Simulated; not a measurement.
CH3FO2, SMILES `OC(O)F`, 7 atoms. Total charge 0; spin multiplicity 1. All runs use 2 threads of an Arm Neoverse V1 on a shared host. Correlated methods freeze the cores. Open-shell runs search over several starts.

**Question.** How many basis functions does each run have, and how long does it take? RHF-CCSD(T)/def2-SVP energy; RKS CAM-B3LYP-D4/def2-TZVPP energy; UKS ωB97X-V/def2-TZVPP energy of the cation; RKS ωB97M-V/def2-SVP energy; UHF-CCSD(T)/def2-TZVPP energy of the cation; RKS PBE0-D4/def2-QZVPP energy; RHF-CCSD(T)/def2-TZVPP energy; UKS r2SCAN-D4/def2-TZVPP energy of the cation; direct RPA on PBE orbitals/def2-TZVPP energy; UKS B2PLYP (frozen core)/def2-TZVPP energy of the cation; UHF-MP2/def2-QZVPP energy of the cation; UKS PBE-D4/def2-TZVPP energy of the cation. (An estimate is asked.)

**Answer.** Computed: Other jobs shared the machine, so times are rough.

| level | job | functions | wall time | peak host memory (GiB) |
| --- | --- | --- | --- | --- |
| RHF-CCSD(T)/def2-SVP | energy | 71 | 2.1 s | 0.33 |
| RKS CAM-B3LYP-D4/def2-TZVPP | energy | 166 | 2.2 s | 0.33 |
| RKS ωB97M-V/def2-SVP | energy | 71 | 3.1 s | 0.33 |
| direct RPA on PBE orbitals/def2-TZVPP | energy | 166 | 3.5 s | 0.33 |
| RKS PBE0-D4/def2-QZVPP | energy | 318 | 4.9 s | 0.77 |
| UKS PBE-D4/def2-TZVPP | energy of the cation | 166 | 9 s | 0.33 |
| UKS B2PLYP (frozen core)/def2-TZVPP | energy of the cation | 166 | 12 s | 0.39 |
| UKS r2SCAN-D4/def2-TZVPP | energy of the cation | 166 | 13 s | 0.37 |
| UKS ωB97X-V/def2-TZVPP | energy of the cation | 166 | 29 s | 0.6 |
| UHF-MP2/def2-QZVPP | energy of the cation | 318 | 42 s | 1.3 |
| RHF-CCSD(T)/def2-TZVPP | energy | 166 | 44 s | 1.5 |
| UHF-CCSD(T)/def2-TZVPP | energy of the cation | 166 | 4.3 min | 3.8 |
